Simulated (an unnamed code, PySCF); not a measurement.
The pair A = CH4O (SMILES CO) (first 6 atoms), B = CH4O (SMILES CO); geometry from B3LYP-D3(BJ)/def2-TZVP.
(charge 0, multiplicity 1):
```xyz
12

C      0.6797     0.1544    -0.0606
O     -0.5137     0.2117     0.7240
H      1.0178    -0.8747    -0.2069
H      1.4433     0.6947     0.4946
H      0.5400     0.6363    -1.0319
H     -1.2129    -0.2705     0.2708
C      0.4891     0.1779     4.1591
O      0.3879    -0.8580     3.2013
H      1.0877     1.0234     3.7975
H      0.9830    -0.2352     5.0391
H     -0.4929     0.5586     4.4653
H     -0.0373    -0.5000     2.4055
```

Frozen-core correlation. Rows in 6-31G* carry no dispersion term and start afresh at each structure (6-31G* with six Cartesian d functions).

The values were computed with the unnamed code (Gaussian basis) for Hartree–Fock, density functionals and correlated methods; PySCF for 6-31G* rows. Each number belongs to the level named beside it.

Total energies (hartree), monomers frozen at their geometry in the pair:

| structure | HF/6-31G* | HF/aug-cc-pVDZ | MP2/aug-cc-pVDZ |
|---|---|---|---|
| AB | -230.0777780 | -230.1284587 | -230.8535013 |
| A in the pair's basis | -115.0357030 | -115.0617326 | -115.4229055 |
| B in the pair's basis | -115.0353242 | -115.0613271 | -115.4223334 |
| A | -115.0344386 | -115.0613384 | -115.4216652 |
| B | -115.0344080 | -115.0611165 | -115.4215359 |

Task: Work out the interaction energy without and with the counterpoise correction, and the superposition error, for each level.

Result: 
E(AB) − E(A) − E(B), times 627.509 kcal/mol, with the monomers in their own basis and then in the pair's basis:
- HF/6-31G*: -5.60 uncorrected, -4.24 corrected; the monomers gain 1.37 kcal/mol from borrowed functions
- HF/aug-cc-pVDZ: -3.77 uncorrected, -3.39 corrected; the monomers gain 0.38 kcal/mol from borrowed functions
- MP2/aug-cc-pVDZ: -6.46 uncorrected, -5.18 corrected; the monomers gain 1.28 kcal/mol from borrowed functions

The unnamed code is a first-principles code.
